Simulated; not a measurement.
# One shape, several levels: SiO2 (silicon dioxide molecule)

Wanted: a comparison of 5 runs (BHLYP/STO-3G, UB3LYP/STO-3G, wB97M-V/STO-3G, UMP2/STO-3G, UCCSD(T)/STO-3G) of SiO2 (silicon dioxide molecule). 

Program for the calculation: unnamed code.

35 further runs of the same task are left out: 5 that didn't finish, 30 set aside as unsound or not needed.

## Step 1: The system as given

SiO2: 3 atoms, total charge 0, spin state singlet. SMILES: `O=[Si]=O`. The Si2–O1 distance was set to 1.882 Å, away from the relaxed value.

Bond lengths: O1–Si2 1.882 Å, Si2–O3 1.506 Å. Angles: O1–Si2–O3 180.0°.

## Step 2: The energy at BHLYP/STO-3G (run 1)

Input file run.yaml:

```yaml
crystal:
  periodic: [false, false, false]
  atoms:
    - {symbol: O, position_ang: [0.872151, 1.536975, 0.648439]}
    - {symbol: Si, position_ang: [-0.000010, 0.000000, -0.000000]}
    - {symbol: O, position_ang: [-0.697730, -1.229610, -0.518760]}
basis:
  gaussian:
    orbitals: STO-3G
hamiltonian:
  xc: {name: BHLYP}
accuracy: high
```

Launch:

```sh
dft run run.yaml --threads 1 --pin off --max-ram 3480MiB --events-out events.jsonl --progress --plain --runs-dir runs
```

Output:

```text
Warning: RAYON_NUM_THREADS=1 ignored (pool sized by the plan → 1); use --threads N
Functional definition: BHLYP
  name "BHLYP"
  parameter a = 0.5
  exchange = (1 - a)*b88_x + a*exact_x
  correlation = lyp_c
320 factors; integrals over basis functions are off by at most 2.7e-8 eV
mean field evaluation 1: about -11806.5026 eV, gradient 4.9e1 eV
mean field evaluation 2: about -11728.2326 eV, gradient 1.7e2 eV
mean field evaluation 4: about -11816.5897 eV, gradient 6.6e0 eV
mean field evaluation 8: about -11816.8718 eV, gradient 1.4e-1 eV
mean field evaluation 16: about -11816.8719 eV, gradient 9.2e-6 eV
mean field -11816.87193418 eV, -434.2620338175 hartree, gradient 5.6e-8 eV, S^2 0.000000; 0 other end points of the search recorded, 0 dependent functions left out
reference -11816.87194784 eV, -434.2620343197 hartree; 15, 15 occupied and 4, 4 virtual orbitals, 320 factors
Total energy: -11816.87194784 eV, -434.2620343197 hartree
```

Run time: 0.68 s. Hardware: 1 thread of Arm Neoverse V2, shared host.

## Step 3: The energy at UB3LYP/STO-3G (run 2)

Input file in.yaml:

```yaml
crystal:
  periodic: [false, false, false]
  atoms:
    - {symbol: O, position_ang: [0.872151, 1.536975, 0.648439]}
    - {symbol: Si, position_ang: [-0.000010, 0.000000, -0.000000]}
    - {symbol: O, position_ang: [-0.697730, -1.229610, -0.518760]}
basis:
  gaussian:
    orbitals: STO-3G
magnetization:
  spin_polarized: true
accuracy: high
hamiltonian:
  xc: {name: B3LYP}
```

Launch:

```sh
dft run in.yaml --threads 1 --pin off --max-ram 3480MiB --events-out events.jsonl --progress --plain --runs-dir runs
```

Output:

```text
Warning: RAYON_NUM_THREADS=1 ignored (pool sized by the plan → 1); use --threads N
Functional definition: B3LYP
  name "B3LYP"
  parameter a0 = 0.2
  parameter ax = 0.72
  parameter ac = 0.81
  exchange = (1 - a0 - ax)*slater_x + ax*b88_x + a0*exact_x
  correlation = (1 - ac)*vwn_rpa_c + ac*lyp_c
320 factors; integrals over basis functions are off by at most 2.7e-8 eV
mean field evaluation 1: about -11808.4032 eV, gradient 3.6e1 eV
mean field evaluation 2: about -11675.2382 eV, gradient 1.1e2 eV
mean field evaluation 4: about -11816.4790 eV, gradient 2.1e1 eV
mean field evaluation 8: about -11816.5470 eV, gradient 1.9e1 eV
mean field evaluation 16: about -11819.0462 eV, gradient 7.1e-9 eV
mean field -11819.04621707 eV, -434.3419372400 hartree, gradient 9.3e-9 eV, S^2 0.000000; 1 other end points of the search recorded, 0 dependent functions left out
reference -11819.04623691 eV, -434.3419379691 hartree; 15, 15 occupied and 4, 4 virtual orbitals, 320 factors
Total energy: -11819.04623691 eV, -434.3419379691 hartree
```

Wall time 1.5 s (1 thread of Arm Neoverse V2, shared host); peak memory 0.12 GiB.

Run 3 isn't shown in full; the table further down has it.

## Step 4: The energy at UMP2/STO-3G (run 4)

Input file job.yaml:

```yaml
crystal:
  periodic: [false, false, false]
  atoms:
    - symbol: O
      position_ang: [0.872151, 1.536975, 0.648439]
    - symbol: Si
      position_ang: [-0.000010, 0.000000, -0.000000]
    - symbol: O
      position_ang: [-0.697730, -1.229610, -0.518760]
basis:
  gaussian:
    orbitals: STO-3G
accuracy: high
magnetization:
  spin_polarized: true
  initial_magnetization: 0
correlation:
  method: mp2
  frozen_orbitals: {O: 1, Si: 5}
total_charge: 0
```

Launch:

```sh
dft run job.yaml --threads 1 --pin off --max-ram 3480MiB --events-out events.jsonl --progress --plain --runs-dir runs
```

Output, cut to the lines that bear on the results:

```text
Warning: RAYON_NUM_THREADS=1 ignored (pool sized by the plan → 1); use --threads N
Functional definition: HF
  name "HF"
[...]
320 factors; integrals over basis functions are off by at most 2.7e-8 eV
[...]
mean field -11785.74466165 eV, -433.1181276511 hartree, gradient 4.4e-12 eV, S^2 0.724660; 14 other end points of the search recorded, 0 dependent functions left out
7 core orbitals not correlated: weight in the atoms' cores, before any rotation towards them, 1.000 or more for the frozen orbitals, at most 0.000 for the correlated occupied ones
reference -11785.74466165 eV, -433.1181276511 hartree; 8, 8 occupied and 4, 4 virtual orbitals, 320 factors
second order -4.13850689 eV of doubles, -0.00000000 eV of singles
Total energy: -11789.88316855 eV, -433.2702149743 hartree
```

It took 3 s on 1 thread of Arm Neoverse V2, shared host.

## Step 5: The energy at UCCSD(T)/STO-3G (run 5)

Input file run.yaml:

```yaml
crystal:
  periodic: [false, false, false]
  atoms:
    - symbol: O
      position_ang: [0.872151, 1.536975, 0.648439]
    - symbol: Si
      position_ang: [-0.000010, 0.000000, -0.000000]
    - symbol: O
      position_ang: [-0.697730, -1.229610, -0.518760]
basis:
  gaussian:
    orbitals: STO-3G
magnetization:
  spin_polarized: true
  initial_magnetization: 0
correlation:
  method: ccsd_t
  frozen_orbitals: {O: 1, Si: 5}
accuracy: high
scf:
  omitted_lower_state_checks: [cluster_reference, increment]
```

Launch:

```sh
dft run run.yaml --threads 1 --pin off --max-ram 3480MiB --events-out events.jsonl --progress --plain --runs-dir runs
```

Output:

```text
Warning: RAYON_NUM_THREADS=1 ignored (pool sized by the plan → 1); use --threads N
[... 26 lines left out ...]
7 core orbitals not correlated: weight in the atoms' cores, before any rotation towards them, 1.000 or more for the frozen orbitals, at most 0.000 for the correlated occupied ones
[... 55 lines left out ...]
Total energy: -11791.31285480 eV, -433.3227549750 hartree
Checks for a lower state left out: cluster_reference, increment
```

Wall time 3 s (1 thread of Arm Neoverse V2, shared host).

## Step 6: Overview of the runs

| run | level | frozen core orbitals | energy (Eh) | wall time |
| --- | --- | --- | --- | --- |
| 1 | BHLYP/STO-3G | – | -434.262034 | 0.68 s |
| 2 | UB3LYP/STO-3G | – | -434.341938 | 1.5 s |
| 3 | wB97M-V/STO-3G | – | -434.370005 | 11 s |
| 4 | UMP2/STO-3G | 7 | -433.270215 | 3 s |
| 5 | UCCSD(T)/STO-3G | 7 | -433.322755 | 3 s |

## Step 7: Outcome

| quantity | value |
| --- | --- |
| run 5: total energy | -433.32275 Eh |
| run 5: correlation energy (7 core orbitals frozen) | -204.6 mEh |
| run 5: (T) correction | -25.22 mEh |
| run 5: ⟨S²⟩ of the reference determinant | 0.725 |
| run 5: T1 diagnostic | 0.103 |

What this shows: Totals of different functionals can't be ranked against each other. In runs 1, 2, 3, 4, 5 the basis is minimal, so the values are rough. Spin contamination of the reference: run 4 ⟨S²⟩ = 0.72, run 5 ⟨S²⟩ = 0.72. Where it is this large, the reference is a mixture of spin states, and values that rest on it are in doubt. All runs together took 19 s, the longest 11 s.
